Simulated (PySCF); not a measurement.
Metal–ligand bonds in Ta(F)4–Y. Gas-phase values, no solvent. One relaxed conformer stands for each flexible species; it need not be the lowest. Multiplicities are imposed; where one is given, others were not computed. Strings in code marks are SMILES.

Calculation: PySCF with B3LYP-D3(BJ)/def2-TZVP // PBE-D3(BJ)/def2-SVP. B3LYP has the VWN-RPA correlation part, as in Gaussian. 

```json
[
 {"species": "Y = OH", "highest occupied spin orbital (eV)": "–"},
 {"species": "Y = CH3 ([Ta(F)4(CH3)])", "highest occupied spin orbital (eV)": "–"},
 {"species": "Y = OCH3 ([Ta(F)4(OCH3)])", "highest occupied spin orbital (eV)": "–"},
 {"species": "free radical OH (`[OH]`)", "highest occupied spin orbital (eV)": "-8.82"},
 {"species": "free radical NH2 (`[NH2]`)", "highest occupied spin orbital (eV)": "-8.57"},
 {"species": "free radical CH3 (`[CH3]`)", "highest occupied spin orbital (eV)": "-6.45"},
 {"species": "free radical OCH3", "highest occupied spin orbital (eV)": "-7.51"},
 {"species": "free radical SH", "highest occupied spin orbital (eV)": "-7.17"}
]
```
